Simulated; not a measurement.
`CCC=S` and `COCC=S` differ in one atom or group.

PBE0-D4/def2-TZVP geometries, multiplicity 1. Each molecule was computed in one conformer, which needn't be the lowest.

| property | `CCC=S` |
| --- | --- |
| size of the dipole moment (ωB97M-V/def2-TZVPP) / D | 2.49 |
| HOMO energy (PBE0/def2-TZVPP) / eV | -6.41 |
| LUMO energy (ωB97M-V/def2-TZVPP) / eV | 0.10 |
| size of the dipole moment (B3LYP/def2-TZVPP) / D | 2.54 |
| HOMO–LUMO gap (ωB97M-V/def2-TZVPP) / eV | 8.73 |
| LUMO energy (B3LYP/def2-TZVPP) / eV | -2.28 |

Problem. What does the change do to each property? (An estimate is asked.)

Solution. The calculation gave: 
```csv
property,`COCC=S`,shift
size of the dipole moment (ωB97M-V/def2-TZVPP) / D,1.40,-1.09
HOMO energy (PBE0/def2-TZVPP) / eV,-6.61,-0.20
LUMO energy (ωB97M-V/def2-TZVPP) / eV,-0.18,-0.28
size of the dipole moment (B3LYP/def2-TZVPP) / D,1.44,-1.10
HOMO–LUMO gap (ωB97M-V/def2-TZVPP) / eV,8.65,-0.08
LUMO energy (B3LYP/def2-TZVPP) / eV,-2.57,-0.29
```

With PBE0 the HOMO falls by 0.20 eV and the LUMO falls by 0.29 eV, so the gap narrows by about 0.09 eV. PBE moves the HOMO by -0.18 eV and ωB97M-V by -0.20 eV. The zero-point energy changes by 12.0 kJ/mol with +3 modes. Dipoles are sizes alone; their direction can turn.

B3LYP here is the variant with VWN-RPA as its local correlation; programs differ in this.

Positive LUMOs are unbound, so they and the gaps depend on the basis.

Wall times of runs on species here (10 to 11 atoms): PBE0-D4/def2-TZVPP single point (2 runs), 3.1 to 3.6 s each; B97M-V/def2-TZVPP single point (2 runs), 8.5 to 11 s each; PBE0-D4/def2-TZVP relaxation (2 runs), 26 to 31 s each; PBE0-D4/def2-TZVP vibrational analysis (2 runs), 2.3 to 2.9 min each. They ran on 2 to 4 threads of AMD EPYC 7B13 (where recorded). Some hosts were shared, so the times are rough. The program was a development build.
